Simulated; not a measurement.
Job for the program: R-RI-MP2/aug-cc-pVTZ on C2H6 (SMILES CC) with ghost functions, monomers drawn apart or pushed together. Files ending in .json are basis or fitting sets from the Basis Set Exchange.

Input:
```yaml
crystal:
  periodic: [false, false, false]
  atoms:
    - {symbol: C, position_ang: [0.48274902, -0.45229679, 0.01903386]}
    - {symbol: C, position_ang: [-0.47432861, 0.71276605, -0.21509421]}
    - {symbol: H, position_ang: [1.34259112, -0.14377591, 0.61751932]}
    - {symbol: H, position_ang: [0.86499419, -0.84923239, -0.92346482]}
    - {symbol: H, position_ang: [-0.01280644, -1.27240232, 0.54300507]}
    - {symbol: H, position_ang: [-0.85535501, 1.10884613, 0.72792244]}
    - {symbol: H, position_ang: [-1.33329469, 0.40541294, -0.81471308]}
    - {symbol: H, position_ang: [0.02019025, 1.53199646, -0.74057904]}
basis:
  gaussian:
    orbitals: aug-cc-pVTZ
    fitting: {mean_field: def2-universal-JKFIT, correlation: aug-cc-pVTZ-RIFIT.json}
    ghost_atoms:
      - {symbol: Se, position_ang: [-0.01136128, -0.12945223, 3.27231697]}
      - {symbol: H, position_ang: [0.07370459, -0.30767060, 4.72996695]}
      - {symbol: H, position_ang: [0.97719889, -1.19357499, 3.04786318]}
magnetization: {spin_polarized: false}
correlation: {method: mp2, electrons: outside_noble_gas}
scf: {lower_state_search: off}
```

Output:

```
WARN dft: RAYON_NUM_THREADS=1 ignored (pool sized by the plan → 1); use --threads N
Functional definition: HF
these checks for a lower state are left out or cut short: stability, starts, cluster_reference, orbital_swaps, neighbouring_geometries, increment
integrals: 0.44 GiB planned
560 factors; integrals over basis functions are off by at most 1.1e0 eV
mean field: 0.72 GiB planned
mean field evaluation 1: about -2154.3463 eV, gradient 3.1e1 eV
mean field evaluation 2: about -2156.3513 eV, gradient 1.3e1 eV
mean field evaluation 4: about -2156.7807 eV, gradient 2.8e-1 eV
mean field evaluation 8: about -2156.7812 eV, gradient 2.9e-6 eV
mean field -2156.78118005 eV, -79.2602464479 hartree, gradient 2.9e-6 eV, S^2 0.000000; 0 other end points of the search recorded, 0 dependent functions left out
2 core orbitals not correlated
771 factors; their error is unknown
reference -2156.78118005 eV, -79.2602464479 hartree; 7, 7 occupied and 326, 326 virtual orbitals, 771 factors
second order -10.20878035 eV of doubles, -0.00000000 eV of singles
Total energy: -2166.98996040 eV, -79.6354122062 hartree
Checks for a lower state left out: stability, starts, cluster_reference, orbital_swaps, neighbouring_geometries, increment
```

The run converged.

Cost: roughly 5 core-seconds.
